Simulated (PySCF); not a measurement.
# NH3: NMR shifts at several levels of theory, part 2 of 2

PySCF 2.14.0. Atoms count from 0.

**8. NMR shieldings: BP86/def2-SVP**

Job settings and geometry (Å):

```
{"job": {"kind": "nmr", "xc": "BP86", "basis": "def2-SVP", "pop": false}, "charge": 0, "multiplicity": 1}
N      0.005567     0.002694     0.269341
H      0.924501    -0.196064    -0.106804
H     -0.630350    -0.700539    -0.086466
H     -0.289484     0.898682    -0.098925
```

With the program's defaults for keys left out, this is: GIAO BP86/def2-SVP NMR shielding, non-relativistic, gas phase.

The program printed:

```text
coarse grid: 2928 points
cycle   1  E = -56.4582019187  dE = -4.547e-02  |g| = 4.618e-01  |ddm| = 1.636e+00
cycle   2  E = -56.3766951048  dE =  8.151e-02  |g| = 7.540e-01  |ddm| = 9.518e-01
cycle   3  E = -56.5053666424  dE = -1.287e-01  |g| = 2.304e-02  |ddm| = 6.429e-01
cycle   4  E = -56.5054851902  dE = -1.185e-04  |g| = 3.393e-03  |ddm| = 2.644e-02
cycle   5  E = -56.5054874485  dE = -2.258e-06  |g| = 3.925e-04  |ddm| = 3.010e-03
final grid: 27112 points
cycle   6  E = -56.5077874666  dE = -6.528e-06  |g| = 4.405e-03  |ddm| = 7.611e-03
cycle   7  E = -56.5077798853  dE =  7.581e-06  |g| = 7.388e-03  |ddm| = 8.596e-03
cycle   8  E = -56.5077915249  dE = -1.164e-05  |g| = 7.165e-05  |ddm| = 5.433e-03
cycle   9  E = -56.5077915259  dE = -1.069e-09  |g| = 1.071e-05  |ddm| = 7.771e-05
cycle  10  E = -56.5077915260  dE = -2.711e-11  |g| = 9.897e-07  |ddm| = 1.159e-05
converged SCF energy = -56.5077915260

GIAO shielding tensors (ppm)
atom      isotropic    diamagn.    paramagn.     s11        s22        s33       span
  0 N      268.658     306.682     -38.024    234.381    285.788    285.807     51.426
  1 H       32.156      30.725       1.431     26.588     27.723     42.157     15.568
  2 H       32.153      30.726       1.428     26.587     27.720     42.152     15.565
  3 H       32.154      30.724       1.430     26.588     27.720     42.154     15.566
```

Run time: 0.3 s. Hardware: 1 thread, shared host.

Key values: δ N0 0.0, H1 -0.41 ppm (means over like atoms).

**9. NMR shieldings: OPBE/def2-SVP**

Job settings and geometry (Å):

```
{"job": {"kind": "nmr", "xc": "OPBE", "basis": "def2-SVP", "pop": false}, "charge": 0, "multiplicity": 1}
N      0.005567     0.002694     0.269341
H      0.924501    -0.196064    -0.106804
H     -0.630350    -0.700539    -0.086466
H     -0.289484     0.898682    -0.098925
```

Method: GIAO OPBE/def2-SVP NMR shielding, non-relativistic, gas phase.

The program printed:

```text
coarse grid: 2928 points
cycle   1  E = -56.4488241368  dE = -6.205e-02  |g| = 4.396e-01  |ddm| = 1.633e+00
cycle   2  E = -56.3854990734  dE =  6.333e-02  |g| = 6.837e-01  |ddm| = 9.567e-01
cycle   3  E = -56.4921019278  dE = -1.066e-01  |g| = 2.161e-02  |ddm| = 6.292e-01
cycle   4  E = -56.4922023309  dE = -1.004e-04  |g| = 3.240e-03  |ddm| = 2.500e-02
cycle   5  E = -56.4922045007  dE = -2.170e-06  |g| = 4.035e-04  |ddm| = 3.244e-03
final grid: 27112 points
cycle   6  E = -56.4886948511  dE = -1.096e-05  |g| = 6.960e-03  |ddm| = 1.475e-02
cycle   7  E = -56.4886796230  dE =  1.523e-05  |g| = 1.091e-02  |ddm| = 1.426e-02
cycle   8  E = -56.4887055554  dE = -2.593e-05  |g| = 2.155e-04  |ddm| = 8.587e-03
cycle   9  E = -56.4887055649  dE = -9.496e-09  |g| = 1.825e-05  |ddm| = 2.132e-04
cycle  10  E = -56.4887055650  dE = -7.469e-11  |g| = 1.201e-06  |ddm| = 1.638e-05
converged SCF energy = -56.4887055650

GIAO shielding tensors (ppm)
atom      isotropic    diamagn.    paramagn.     s11        s22        s33       span
  0 N      269.417     306.466     -37.049    236.743    285.744    285.764     49.020
  1 H       32.158      30.889       1.269     26.542     27.663     42.269     15.727
  2 H       32.155      30.889       1.266     26.540     27.660     42.265     15.724
  3 H       32.156      30.888       1.268     26.541     27.661     42.266     15.725
```

Run time: 0.3 s. Hardware: 1 thread, shared host.

Key values: δ N0 0.0, H1 -0.38 ppm (means over like atoms).

**10. Shielding tensors: KT2/def2-SVP**

Job settings and geometry (Å):

```
{"job": {"kind": "nmr", "xc": "KT2", "basis": "def2-SVP", "pop": false}, "charge": 0, "multiplicity": 1}
N      0.005567     0.002694     0.269341
H      0.924501    -0.196064    -0.106804
H     -0.630350    -0.700539    -0.086466
H     -0.289484     0.898682    -0.098925
```

Method: GIAO KT2/def2-SVP NMR shielding, non-relativistic, gas phase.

The program printed:

```text
coarse grid: 2928 points
cycle   1  E = -57.3186714600  dE = -4.464e-02  |g| = 4.512e-01  |ddm| = 1.632e+00
cycle   2  E = -57.2496180633  dE =  6.905e-02  |g| = 7.031e-01  |ddm| = 9.577e-01
cycle   3  E = -57.3651260629  dE = -1.155e-01  |g| = 1.900e-02  |ddm| = 6.408e-01
cycle   4  E = -57.3652095208  dE = -8.346e-05  |g| = 3.477e-03  |ddm| = 2.467e-02
cycle   5  E = -57.3652119536  dE = -2.433e-06  |g| = 4.079e-04  |ddm| = 3.048e-03
final grid: 27112 points
cycle   6  E = -57.3517460692  dE = -1.837e-05  |g| = 6.725e-03  |ddm| = 1.367e-02
cycle   7  E = -57.3517312963  dE =  1.477e-05  |g| = 1.054e-02  |ddm| = 1.323e-02
cycle   8  E = -57.3517558715  dE = -2.458e-05  |g| = 1.353e-04  |ddm| = 8.240e-03
cycle   9  E = -57.3517558755  dE = -4.016e-09  |g| = 1.659e-05  |ddm| = 1.373e-04
cycle  10  E = -57.3517558756  dE = -6.411e-11  |g| = 1.485e-06  |ddm| = 1.627e-05
converged SCF energy = -57.3517558756

GIAO shielding tensors (ppm)
atom      isotropic    diamagn.    paramagn.     s11        s22        s33       span
  0 N      270.291     306.569     -36.278    237.876    286.488    286.507     48.631
  1 H       32.126      30.758       1.368     26.534     27.681     42.164     15.630
  2 H       32.124      30.759       1.365     26.533     27.678     42.160     15.626
  3 H       32.124      30.758       1.367     26.534     27.678     42.161     15.627
```

Run time: 0.3 s. Hardware: 1 thread, shared host.

Key values: δ N0 0.0, H1 -0.44 ppm (means over like atoms).

**11. Shielding tensors: KT3/def2-SVP**

Job settings and geometry (Å):

```
{"job": {"kind": "nmr", "xc": "KT3", "basis": "def2-SVP", "pop": false}, "charge": 0, "multiplicity": 1}
N      0.005567     0.002694     0.269341
H      0.924501    -0.196064    -0.106804
H     -0.630350    -0.700539    -0.086466
H     -0.289484     0.898682    -0.098925
```

Method: GIAO KT3/def2-SVP NMR shielding, non-relativistic, gas phase.

The program printed:

```text
coarse grid: 2928 points
cycle   1  E = -57.2722930196  dE = -4.808e-02  |g| = 4.649e-01  |ddm| = 1.645e+00
cycle   2  E = -57.1972310314  dE =  7.506e-02  |g| = 7.255e-01  |ddm| = 1.073e+00
cycle   3  E = -57.3215596209  dE = -1.243e-01  |g| = 2.014e-02  |ddm| = 7.305e-01
cycle   4  E = -57.3216532552  dE = -9.363e-05  |g| = 3.613e-03  |ddm| = 2.789e-02
cycle   5  E = -57.3216559558  dE = -2.701e-06  |g| = 4.062e-04  |ddm| = 3.258e-03
final grid: 27112 points
cycle   6  E = -57.3090803356  dE = -2.295e-05  |g| = 1.386e-03  |ddm| = 1.258e-02
cycle   7  E = -57.3090801938  dE =  1.418e-07  |g| = 1.550e-03  |ddm| = 1.981e-03
cycle   8  E = -57.3090806919  dE = -4.981e-07  |g| = 3.312e-04  |ddm| = 1.399e-03
cycle   9  E = -57.3090807169  dE = -2.504e-08  |g| = 1.554e-05  |ddm| = 3.210e-04
cycle  10  E = -57.3090807170  dE = -5.704e-11  |g| = 1.530e-06  |ddm| = 1.533e-05
converged SCF energy = -57.3090807170

GIAO shielding tensors (ppm)
atom      isotropic    diamagn.    paramagn.     s11        s22        s33       span
  0 N      267.819     305.449     -37.629    235.543    283.947    283.968     48.424
  1 H       32.197      30.882       1.315     26.648     27.847     42.096     15.447
  2 H       32.194      30.882       1.312     26.647     27.844     42.091     15.444
  3 H       32.195      30.881       1.314     26.648     27.845     42.092     15.444
```

It took 0.3 s on 1 thread, shared host.

In short: δ N0 0.0, H1 -0.35 ppm (means over like atoms).

**12. NMR shieldings: B97-D/def2-SVP**

Job settings and geometry (Å):

```
{"job": {"kind": "nmr", "xc": "B97-D", "basis": "def2-SVP", "pop": false}, "charge": 0, "multiplicity": 1}
N      0.005567     0.002694     0.269341
H      0.924501    -0.196064    -0.106804
H     -0.630350    -0.700539    -0.086466
H     -0.289484     0.898682    -0.098925
```

With the program's defaults for keys left out, this is: GIAO B97-D/def2-SVP NMR shielding, non-relativistic, gas phase.

The program printed:

```text
coarse grid: 2928 points
cycle   1  E = -56.4278768326  dE = -4.992e-02  |g| = 4.542e-01  |ddm| = 1.644e+00
cycle   2  E = -56.3538814575  dE =  7.400e-02  |g| = 7.257e-01  |ddm| = 9.649e-01
cycle   3  E = -56.4740881235  dE = -1.202e-01  |g| = 2.226e-02  |ddm| = 6.493e-01
cycle   4  E = -56.4741994874  dE = -1.114e-04  |g| = 3.448e-03  |ddm| = 2.655e-02
cycle   5  E = -56.4742018328  dE = -2.345e-06  |g| = 4.191e-04  |ddm| = 3.256e-03
final grid: 27112 points
cycle   6  E = -56.4744455894  dE = -8.915e-06  |g| = 4.487e-03  |ddm| = 1.045e-02
cycle   7  E = -56.4744387696  dE =  6.820e-06  |g| = 7.150e-03  |ddm| = 8.848e-03
cycle   8  E = -56.4744498323  dE = -1.106e-05  |g| = 1.395e-04  |ddm| = 5.497e-03
cycle   9  E = -56.4744498365  dE = -4.238e-09  |g| = 1.667e-05  |ddm| = 1.419e-04
cycle  10  E = -56.4744498366  dE = -6.422e-11  |g| = 1.222e-06  |ddm| = 1.629e-05
converged SCF energy = -56.4744498366

GIAO shielding tensors (ppm)
atom      isotropic    diamagn.    paramagn.     s11        s22        s33       span
  0 N      266.232     306.162     -39.930    232.527    283.075    283.095     50.568
  1 H       32.223      30.835       1.388     26.699     27.905     42.066     15.367
  2 H       32.220      30.836       1.385     26.698     27.902     42.061     15.363
  3 H       32.221      30.835       1.386     26.699     27.903     42.062     15.364
```

Run time: 0.3 s. Hardware: 1 thread, shared host.

This run: δ N0 0.0, H1 -0.31 ppm (means over like atoms).

**13. NMR shieldings: B3LYP/def2-SVP**

Job settings and geometry (Å):

```
{"job": {"kind": "nmr", "xc": "B3LYP", "basis": "def2-SVP", "pop": false}, "charge": 0, "multiplicity": 1}
N      0.005567     0.002694     0.269341
H      0.924501    -0.196064    -0.106804
H     -0.630350    -0.700539    -0.086466
H     -0.289484     0.898682    -0.098925
```

Method: GIAO B3LYP/def2-SVP NMR shielding, non-relativistic, gas phase.

The program printed:

```text
coarse grid: 2928 points
cycle   1  E = -56.4697101283  dE = -6.942e-02  |g| = 4.028e-01  |ddm| = 1.623e+00
cycle   2  E = -56.4442123857  dE =  2.550e-02  |g| = 5.284e-01  |ddm| = 6.925e-01
cycle   3  E = -56.5054396139  dE = -6.123e-02  |g| = 1.826e-02  |ddm| = 4.114e-01
cycle   4  E = -56.5055099162  dE = -7.030e-05  |g| = 2.098e-03  |ddm| = 1.686e-02
cycle   5  E = -56.5055107649  dE = -8.487e-07  |g| = 2.557e-04  |ddm| = 1.792e-03
final grid: 27112 points
cycle   6  E = -56.5090702551  dE = -5.299e-06  |g| = 3.841e-03  |ddm| = 7.288e-03
cycle   7  E = -56.5090676594  dE =  2.596e-06  |g| = 5.215e-03  |ddm| = 6.519e-03
cycle   8  E = -56.5090734214  dE = -5.762e-06  |g| = 2.776e-05  |ddm| = 3.758e-03
cycle   9  E = -56.5090734216  dE = -1.891e-10  |g| = 8.105e-06  |ddm| = 2.929e-05
converged SCF energy = -56.5090734216

GIAO shielding tensors (ppm)
atom      isotropic    diamagn.    paramagn.     s11        s22        s33       span
  0 N      269.779     306.015     -36.236    235.474    286.921    286.942     51.468
  1 H       32.085      30.689       1.397     26.442     27.551     42.263     15.821
  2 H       32.082      30.689       1.394     26.441     27.548     42.258     15.817
  3 H       32.083      30.688       1.395     26.442     27.549     42.260     15.818
```

It took 0.3 s on 1 thread, shared host.

Key values: δ N0 0.0, H1 -0.21 ppm (means over like atoms).

**14. Side by side: NMR shifts**

Isotropic shieldings (ppm), means over like atoms, with basis size and wall time:

```
                run     H1     N0  functions   time
X3LYP/6-311+G(2d,p)  32.15  261.1         45  0.5 s
 PW91/6-311+G(2d,p)  32.17  262.3         45  0.5 s
        HF/def2-SVP  31.99  273.5         29  0.1 s
       LDA/def2-SVP  31.81  276.6         29  0.2 s
       PBE/def2-SVP  32.12  270.3         29  0.3 s
      BLYP/def2-SVP  32.18  268.0         29  0.3 s
      BP86/def2-SVP  32.15  268.7         29  0.3 s
      OPBE/def2-SVP  32.16  269.4         29  0.3 s
       KT2/def2-SVP  32.12  270.3         29  0.3 s
       KT3/def2-SVP  32.20  267.8         29  0.3 s
     B97-D/def2-SVP  32.22  266.2         29  0.3 s
     B3LYP/def2-SVP  32.08  269.8         29  0.3 s
```

**15. Summary of results**

The summary covers parts 1 to 2.

```
                                                                    quantity                  value
shieldings of H, N (X3LYP/6-311+G(2d,p), a mean where the table joins atoms)  H1 32.2, N0 261.1 ppm
                                                range of the shielding of N0     261.1 to 276.6 ppm
```

In words: Single values in the summary come from the first run of each kind that ended normally (X3LYP/6-311+G(2d,p)), which need not be the best level. At X3LYP/6-311+G(2d,p): Shielding is most anisotropic at N0 (span 48 ppm, paramagnetic term -54 ppm). In ppm, N0 moves most: its shielding spreads over 15.5 ppm, from 261.1 (X3LYP/6-311+G(2d,p)) to 276.6 (LDA/def2-SVP).
